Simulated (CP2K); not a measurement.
# GFN2-xTB run of C2H2F2O (SMILES F[C@@H]1O[C@@H]1F)

What is the vertical ionisation energy of C2H2F2O at GFN2-xTB? 

Program for the calculation: CP2K 2026.2.

### Step 1. The system as given

C2H2F2O has 7 atoms, charge 0, and is taken as a singlet. SMILES: `F[C@@H]1O[C@@H]1F`. The shape is that of a GFN2-xTB optimisation.

Bond lengths: F1–C2 1.345 Å, C2–O3 1.379 Å, C2–C4 1.465 Å, O3–C4 1.380 Å, C4–F5 1.344 Å, C2–H6 1.086 Å, C4–H7 1.086 Å. Some angles: F1–C2–O3 116.6°, F1–C2–C4 119.0°, O3–C2–C4 58.0°, C2–O3–C4 64.1°, C2–C4–O3 57.9°, C2–C4–F5 119.1°, O3–C4–F5 116.7°, F1–C2–H6 111.3°, O3–C2–H6 118.5°, C4–C2–H6 123.6°.

### Step 2. A single-point energy at GFN2-xTB

qs.inp

```
&GLOBAL
 PROJECT qs
 RUN_TYPE ENERGY
 PRINT_LEVEL MEDIUM
&END

&FORCE_EVAL
 METHOD QUICKSTEP
 &DFT
  CHARGE 0
  MULTIPLICITY 1
  ! Quickstep
  &QS
   METHOD XTB
   EPS_DEFAULT 1.0E-10
   &XTB
    GFN_TYPE TBLITE
    &TBLITE
     METHOD GFN2
    &END
    CHECK_ATOMIC_CHARGES F
   &END
  &END
  &POISSON
   PERIODIC NONE
   POISSON_SOLVER ANALYTIC
  &END
  ! self-consistent field
  &SCF
   SCF_GUESS ATOMIC
   EPS_SCF 1.0E-07
   MAX_SCF 150
   ADDED_MOS 8
   &DIAGONALIZATION
    ALGORITHM STANDARD
   &END
   &MIXING
    METHOD DIRECT_P_MIXING
    ALPHA 0.4
   &END
  &END
  ! extra output
  &PRINT
   &MOMENTS
    PERIODIC F
    REFERENCE COM
    MAX_MOMENT 1
   &END
   &MO ON
    ENERGIES T
    OCCUPATION_NUMBERS T
    NDIGITS 6
    &EACH
     QS_SCF 0
    &END
    ADD_LAST NUMERIC
   &END
   &HIRSHFELD OFF
   &END
  &END
 &END
 ! structure
 &SUBSYS
  ! box in angstrom
  &CELL
   ABC [angstrom] 12.6 12.2 13.1
   PERIODIC NONE
  &END
  &COORD
   F      7.019550     6.265475     5.009005
   C      6.741900     5.613295     6.151555
   O      5.513850     4.990535     6.224225
   C      5.666890     6.112775     7.011835
   F      4.986280     7.209465     6.638775
   H      7.613720     5.084525     6.525055
   H      5.656550     5.992175     8.090995
  &END
 &END
&END
```

Launch:

```
$ OMP_NUM_THREADS=1 cp2k.psmp -i qs.inp -o qs.out
```

The log of the run:

```text
CP2K| version string:                                       CP2K version 2026.2
[...]
 GLOBAL| Method name                                                        CP2K
[...]
 GLOBAL| Run type                                                         ENERGY
[...]
                             - Atoms:                                          7
[...]
                             - Spherical basis functions:                     22
[...]
 Number of electrons:                                                         30
[...]
  *** SCF run converged in    12 steps ***
[...]
  Fermi energy:                                                -0.16271985405152
[...]
 TB_DIPOLE| Moment [Debye]          1.58797691      -0.69839045       2.39287820
 TB_DIPOLE| Derivative [a.u.]       0.00000000       0.00000000       0.00000000
[...]
 ENERGY| Total FORCE_EVAL ( QS ) energy [hartree]            -18.792719104346595
[...]
```

Run time: 0.4 s. Hardware: 1 thread of Arm Neoverse N1, shared host; peak memory 0.14 GiB.

### Step 3. The doublet cation

run.inp

```
&GLOBAL
  PROJECT run
  RUN_TYPE ENERGY
  PRINT_LEVEL MEDIUM
&END GLOBAL

&FORCE_EVAL
  METHOD Quickstep
  &DFT
    CHARGE 1
    MULTIPLICITY 2
    SPIN_POLARIZED T
    # Quickstep
    &QS
      METHOD XTB
      EPS_DEFAULT 1.0E-10
      &XTB
        GFN_TYPE TBLITE
        &TBLITE
          METHOD GFN2
        &END TBLITE
        CHECK_ATOMIC_CHARGES F
      &END XTB
    &END QS
    # isolated system
    &POISSON
      PERIODIC NONE
      POISSON_SOLVER ANALYTIC
    &END POISSON
    # SCF settings
    &SCF
      SCF_GUESS ATOMIC
      EPS_SCF 1.0E-07
      MAX_SCF 150
      ADDED_MOS 2
      &DIAGONALIZATION
        ALGORITHM STANDARD
      &END DIAGONALIZATION
      &MIXING
        METHOD DIRECT_P_MIXING
        ALPHA 0.4
      &END MIXING
    &END SCF
    &PRINT
      &MOMENTS
        PERIODIC F
        REFERENCE COM
        MAX_MOMENT 1
      &END MOMENTS
      &MO ON
        ENERGIES T
        OCCUPATION_NUMBERS T
        NDIGITS 6
        &EACH
          QS_SCF 0
        &END EACH
        ADD_LAST NUMERIC
      &END MO
      &HIRSHFELD OFF
      &END HIRSHFELD
    &END PRINT
  &END DFT
  &SUBSYS
    &CELL
      ABC 12.6 12.2 13.1
      PERIODIC NONE
    &END CELL
    &COORD
      F      7.019550     6.265475     5.009005
      C      6.741900     5.613295     6.151555
      O      5.513850     4.990535     6.224225
      C      5.666890     6.112775     7.011835
      F      4.986280     7.209465     6.638775
      H      7.613720     5.084525     6.525055
      H      5.656550     5.992175     8.090995
    &END COORD
  &END SUBSYS
&END FORCE_EVAL
```

Launch:

```
$ OMP_NUM_THREADS=1 cp2k.psmp -i run.inp > run.out 2>&1
```

The log of the run:

```text
CP2K| version string:                                       CP2K version 2026.2
[...]
 GLOBAL| Method name                                                        CP2K
[...]
 GLOBAL| Run type                                                         ENERGY
[...]
                             - Atoms:                                          7
[...]
                             - Spherical basis functions:                     22
[...]
 Number of electrons:                                                         15
[...]
  *** SCF run converged in    17 steps ***
[...]
  Fermi energy:                                                -0.75196610203105
[...]
 TB_DIPOLE| Moment [Debye]          2.24424952      -1.30470519       3.56222139
 TB_DIPOLE| Derivative [a.u.]       0.00000000       0.00000000       0.00000000
[...]
 ENERGY| Total FORCE_EVAL ( QS ) energy [hartree]            -18.181624071909486
[...]
```

Run time: 0.44 s. Hardware: 1 thread of Arm Neoverse N1, shared host; peak memory 0.14 GiB.

### Step 4. Outcome

Level: GFN2-xTB.

| quantity | value |
| --- | --- |
| singlet C2H2F2O: total energy | -18.79272 Eh |
| singlet C2H2F2O: dipole moment (from atomic charges alone) | 2.96 D |
| singlet C2H2F2O: HOMO energy | -12.93 eV |
| singlet C2H2F2O: LUMO energy | -3.53 eV |
| singlet C2H2F2O: HOMO–LUMO gap | 9.40 eV |
| doublet cation: total energy | -18.18162 Eh |
| doublet cation: HOMO energy (highest over α and β) | -20.60 eV |
| doublet cation: LUMO energy (lowest over α and β) | -20.32 eV |
| vertical ionisation energy (to the doublet cation) | 16.629 eV |

What this shows: Removing an electron at fixed nuclei costs 16.63 eV (383 kcal/mol). xTB total energies overstate such differences by several eV unless an empirical shift is taken off; none is applied here.
